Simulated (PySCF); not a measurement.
Molecules (atom-mapped SMILES):
1. `[CH2:1]=[P:2][CH2:3][CH2:4][PH2:5]`
2. `[F:1]/[CH:2]=[CH:3]\[CH:4]([F:5])[F:6]`
3. `[CH3:1][CH2:2][CH2:3][SH:4]`
4. `[CH3:1][CH2:2][S:3][CH3:4]`
5. `[CH3:1][CH2:2][C:3]1=[C:4]([Cl:5])[CH2:6]1`

Couplings at B3LYP/pcJ-1, PySCF 2.14.0 with density-fitted response routines, geometries GFN2-xTB, gas phase, one conformer each, non-relativistic. The small spin–dipole term is missing from some H,H and C,H values.

Question: Order these C–H bonds by 1J(C,H), smallest first (hydrogens on one carbon that are equivalent are averaged).
A. molecule 3, H on C1
B. molecule 2, H on C4
C. molecule 3, H on C3
D. molecule 1, H on C3
E. molecule 2, H on C3

Answer: A (132 Hz, methyl carbon), D (138 Hz, sp3 CH2 bonded to P), C (147 Hz, sp3 CH2 bonded to S), E (176 Hz, alkene CH), B (191 Hz, allylic sp3 CH bonded to 2 F).

One-bond C–H couplings grow with the s character of the carbon hybrid and with electronegative substituents on the carbon.

Cost: 5 timed runs behind this (B3LYP/pcJ-1 indirect spin-spin coupling; inputs of 9 to 13 atoms) needed 15 s to 2.2 min of wall time each (median 31 s), on one thread of Arm Neoverse V2 or Intel Xeon at 2.5 GHz (where recorded). Some hosts were shared, so the times are rough.
